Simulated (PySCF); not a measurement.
HO, charge -1, singlet, at a GFN2-xTB geometry (a state made from the parent by changing its charge). Base run: MP2/6-31G* run with PySCF.

PySCF was given this input:
```python
from pyscf import gto, scf, mp

mol = gto.M(
    atom='''
O    -0.00000000   -0.00000000   -0.10875415
H     0.00000000    0.00000000    0.87003317
''',
    basis='6-31g*',
    charge=-1,
    verbose=4,
)

mf = scf.RHF(mol)
mf.kernel()

pt = mp.MP2(mf)
pt.kernel()
print('E(MP2) = %.10f' % pt.e_tot)
```

Variants of this job, named by their change:

```json
[
 {"change": "base", "ΔE vs base (kcal/mol)": "0.000", "SCF-reference <S^2>": "0.000", "SCF cycles": "8"},
 {"change": "reference = unrestricted", "ΔE vs base (kcal/mol)": "0.000", "SCF-reference <S^2>": "0.000", "SCF cycles": "10"},
 {"change": "charge = 0; multiplicity = 2", "ΔE vs base (kcal/mol)": "?", "SCF-reference <S^2>": "?", "SCF cycles": "10"},
 {"change": "charge = 1; multiplicity = 1", "ΔE vs base (kcal/mol)": "357.6", "SCF-reference <S^2>": "0.000", "SCF cycles": "7"},
 {"change": "charge = -1; multiplicity = 3", "ΔE vs base (kcal/mol)": "120.5", "SCF-reference <S^2>": "2.006", "SCF cycles": "9"},
 {"change": "charge = -1; multiplicity = 5", "ΔE vs base (kcal/mol)": "764.6", "SCF-reference <S^2>": "6.017", "SCF cycles": "13"},
 {"change": "charge = -2; multiplicity = 2", "ΔE vs base (kcal/mol)": "343.4", "SCF-reference <S^2>": "0.753", "SCF cycles": "10"},
 {"change": "charge = 0; multiplicity = 4", "ΔE vs base (kcal/mol)": "183.5", "SCF-reference <S^2>": "3.757", "SCF cycles": "9"}
]
```

Q: Fill in the missing entries.

A: 
- charge = 0; multiplicity = 2, ΔE vs base (kcal/mol): -5.75
- charge = 0; multiplicity = 2, SCF-reference <S^2>: 0.755

Open shells are given as the SCF converged; they aren't shown to be the lowest states, and a large step between rows can be another state.

All states are at the same geometry, so the differences are vertical. Another spin state of an ion may lie lower. Anions depend strongly on diffuse functions, and one that lies above the neutral species isn't bound at this level. A row whose <S^2> is well above S(S+1) is a mixture of spin states.
